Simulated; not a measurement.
**What a trial cell of BiPd₃ relaxes into**

All numbers below come from DFT PBE, scalar-relativistic, plane waves, PAW. Cutoff 420 eV, Γ-centred k mesh, Gaussian smearing, no spin polarisation in the final step.

The start puts BiPd₃ on the Cu3Au (L1_2) structure type (Pm-3m, No. 221), with Bi in place of Au, Pd in place of Cu, at a guessed volume.

```yaml
crystal:
  lattice:
    - [4.09390, 0.00000, 0.00000]
    - [0.00000, 4.09390, 0.00000]
    - [0.00000, 0.00000, 4.09390]
  atoms:
    - { symbol: Bi, position: [0.00000, 0.00000, 0.00000] }
    - { symbol: Pd, position: [0.00000, 0.50000, 0.50000] }
    - { symbol: Pd, position: [0.50000, 0.00000, 0.50000] }
    - { symbol: Pd, position: [0.50000, 0.50000, 0.00000] }
```

Cell and atoms relax at zero pressure; the relaxation can't lower the symmetry of the start. After a coarse first stage the cell is made exact in the group found at 0.06 Å.

The zero of energy is the elements' standard structures at the same level; no fitted shifts are applied.

Problem. Which crystal results?

Solution. It keeps Pm-3m (No. 221). The result has the Cu3Au (L1_2) structure. Conventional cell: a = 4.140 Å. Around Bi lie 12 Pd at 2.93 Å; around Pd lie 4 Bi at 2.93 Å and 8 Pd at 2.93 Å.

```xyz
4
Lattice="4.1398 0.0000 0.0000 0.0000 4.1398 0.0000 0.0000 0.0000 4.1398" Properties=species:S:1:pos:R:3 pbc="T T T"
Bi    0.0000    0.0000    0.0000
Pd    0.0000    2.0699    2.0699
Pd    2.0699    0.0000    2.0699
Pd    2.0699    2.0699    0.0000
```

Problem. What are its volume, energy, density and gap?

Solution. The volume per atom is 17.74 Å³, the density is 12.36 g/cm³ and the energy over the elements is -0.22 eV/atom. The gap on the 12×12×12 mesh is 0 eV (a metal).

The final run used a 12×12×12 mesh on its 4-atom cell and 0.10 eV smearing. For metals, differences of a few meV/atom aren't resolved. Spin–orbit coupling is left out. Symmetry constrained the relaxation, so the result can be a saddle point. The steps took about 80 core-seconds in all.

Cost: 3 runs of about 1.3 core-minutes in all, on Intel Xeon Platinum 8259CL (Skylake/Cascade Lake) (shared hosts).